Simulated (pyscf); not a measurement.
Four-centre exchange: hydrogen chloride (HCl) + F–SnH(Cl)–Cl → F–Cl + Cl–SnH₂–Cl

Gas phase, singlet surface, charge 0. Bonds broken: Cl1–H7, Sn2–F6. Bonds formed: Cl1–F6, Sn2–H7. PySCF, gas phase, ωB97X-D3(BJ)/def2-SVP geometries.

Transition state (Å):

```xyz
7

Cl     1.5043    -1.4356     2.8194
Sn    -0.1324     1.1340    -0.6641
Cl    -1.0417     2.6368     0.8444
Cl    -1.7225    -0.4730    -1.1653
H      0.3262     1.9584    -2.0919
F      1.1272    -0.2648     1.0946
H      1.4609     0.2049     0.2137
```

One imaginary mode, 598i cm⁻¹; descent along it reached the two sides named, in the forms told below.

| bond | change | reactant side (Å) | saddle | product side |
|---|---|---|---|---|
| Cl1–H7 | breaks | 1.293 | 3.1 | 4.3 |
| Sn2–F6 | breaks | 1.946 | 2.576 | 3.1 |
| Cl1–F6 | forms | 3.0 | 2.118 | 1.649 |
| Sn2–H7 | forms | 3.0 | 2.043 | 1.692 |

Electronic energies relative to the separated reactants (kcal/mol):

```csv
level,barrier,reaction energy,reverse barrier
ωB97X-D3(BJ)/def2-TZVP,120.8,+82.1,38.7
PBE/def2-TZVP,84.5,+78.5,6.1
r²SCAN/def2-TZVP,94.0,+83.4,10.6
B3LYP-D3(BJ)/def2-TZVP,96.1,+80.4,15.7
PBE0-D3(BJ)/def2-TZVP,101.3,+81.2,20.1
M06-2X/def2-TZVP,117.0,+85.4,31.6
ωB97M-D3(BJ)/def2-TZVP,116.4,+81.3,35.1
HF/def2-TZVP,153.2,+86.7,66.5
```

With ωB97M-D3(BJ)/def2-TZVP energies and thermal terms (ideal gas, 1 atm, RRHO with modes under 100 cm⁻¹ raised to 100, one conformer, R ln 2 for chiral ones without a mode under 150 cm⁻¹), in kcal/mol:

```json
[
 {"T (K)": "298", "ΔH‡": "115.2", "ΔG‡": "124.1", "ΔH": "+80.6", "ΔG": "+80.5"},
 {"T (K)": "600", "ΔH‡": "115.5", "ΔG‡": "133.0", "ΔH": "+80.3", "ΔG": "+80.5"},
 {"T (K)": "900", "ΔH‡": "115.9", "ΔG‡": "141.7", "ΔH": "+80.3", "ΔG": "+80.6"},
 {"T (K)": "1200", "ΔH‡": "116.4", "ΔG‡": "150.2", "ΔH": "+80.4", "ΔG": "+80.7"}
]
```

On the reactant side the descent ends in a complex (not fully relaxed), 4.2 kcal/mol under the separated species and 125.0 kcal/mol under the saddle at ωB97X-D3(BJ)/def2-TZVP. At the saddle there is also a short F–H contact that neither side keeps. The same reactants have a lower exit, to Cl–SnH(Cl)–Cl + HF (barrier +10.4 kcal/mol at ωB97M-D3(BJ)/def2-TZVP, against +116.4 kcal/mol here). One saddle was located; it need not be the lowest between these sides. The saddle's closed-shell solution is unstable to symmetry breaking: an open-shell (diradical) singlet lies lower there. The barriers, forward and reverse, and ΔH‡ and ΔG‡ therefore hold for the closed-shell solution only and are likely too high, and the saddle's geometry may change too; the reaction energies don't depend on it. Elements past Kr carry the def2 core potentials, without spin-orbit coupling.
